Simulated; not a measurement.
Program: an electronic-structure code.

The input (input.yaml):

```yaml
crystal:
  periodic: [false, false, false]
  atoms:
    - { symbol: Al, position_ang: [-1.049289, 0.532422, -0.808256] }
    - { symbol: C, position_ang: [0.40984, 0.066766, 0.354603] }
    - { symbol: S, position_ang: [0.963033, -1.54229, 0.589419] }
    - { symbol: H, position_ang: [-1.809023, -0.611596, -1.609212] }
    - { symbol: H, position_ang: [-1.443756, 2.067583, -0.92393] }
    - { symbol: H, position_ang: [0.958018, 0.826164, 0.926038] }
    - { symbol: H, position_ang: [1.971177, -1.339039, 1.471348] }
magnetization:
  spin_polarized: true
  initial_magnetization: 1
basis:
  gaussian: { orbitals: def2-SVP }
hamiltonian:
  xc: pbe0
neb:
  order_check: false
  images: 1
  f_tol: 0.03
  max_iterations: 8
  climbing: true
  final_atoms:
    - { symbol: Al, position: [-1.0386682, 0.5719047, -0.7946433] }
    - { symbol: C, position: [0.27699813, -0.43539471, 0.18139171] }
    - { symbol: S, position: [1.44195678, 0.2818419, 1.22031317] }
    - { symbol: H, position: [-2.0493879, -0.22781948, -1.72471956] }
    - { symbol: H, position: [-1.07808756, 2.15424764, -0.64587987] }
    - { symbol: H, position: [0.33832411, -1.52862126, 0.11288106] }
    - { symbol: H, position: [2.10886464, -0.8161488, 1.6506668] }
  initial_path: idpp
```

Run as:

```bash
$ dft run input.yaml --threads 1 --pin off --max-ram 2048MiB --backend cpu --events-out ev --progress --plain --runs-dir out
```

Task: What happens when this is run?

Result: The program refused the input.

```
Error: 7 input errors — fix all and re-run
  1. invalid value for `neb.final_atoms`: atom 0 takes position alone, and under basis.gaussian position_ang alone
  2. invalid value for `neb.final_atoms`: atom 1 takes position alone, and under basis.gaussian position_ang alone
  3. invalid value for `neb.final_atoms`: atom 2 takes position alone, and under basis.gaussian position_ang alone
  4. invalid value for `neb.final_atoms`: atom 3 takes position alone, and under basis.gaussian position_ang alone
  5. invalid value for `neb.final_atoms`: atom 4 takes position alone, and under basis.gaussian position_ang alone
  6. invalid value for `neb.final_atoms`: atom 5 takes position alone, and under basis.gaussian position_ang alone
  7. invalid value for `neb.final_atoms`: atom 6 takes position alone, and under basis.gaussian position_ang alone
```

The PBE0/def2-SVP path search behind this (7 atoms in its input) lasted 0.03 s of wall time on one thread of Arm Neoverse V2. The host was shared, and the program was a development build.
